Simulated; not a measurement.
System: 4H SiC. Method: G0W0@PBE (hard PAW, contour deformation).

The cell has the measured lattice parameters. Conventional cell: a = 3.0805 Å, b = 3.0805 Å, c = 10.0848 Å, α = 90.00°, β = 90.00°, γ = 120.00°.

The quasiparticle gap at Γ at a fixed k mesh 3×3×1:

```tsv
response cutoff	value (eV)
200 eV, 978 empty bands	6.130
250 eV, 1367 empty bands	6.150
300 eV, 1796 empty bands	6.163
400 eV, 2766 empty bands	6.175
```

Q: Taking the value to converge with the response cutoff E as E^(−3/2), extrapolate from the last two rows.

A: With y = y∞ + c/w and weights w = 5196 and 8000 for the last two rows, y∞ = (w2 y2 − w1 y1)/(w2 − w1) = (8000 × 6.175 − 5196 × 6.163)/2804 = 6.197 eV, which lies 0.022 beyond the last row. Successive pairs of rows give 6.200, 6.204, 6.197. The limit also hangs on the law assumed, so its last digits aren't firm.

The other settings are not extrapolated, so this is the limit in one setting alone.

At the last cutoff the smallest gap on this mesh is 3.95 eV, with the conduction edge away from Γ. The mesh misses the point M, where 4H SiC has its conduction band minimum, so this is not the fundamental gap, which is smaller.
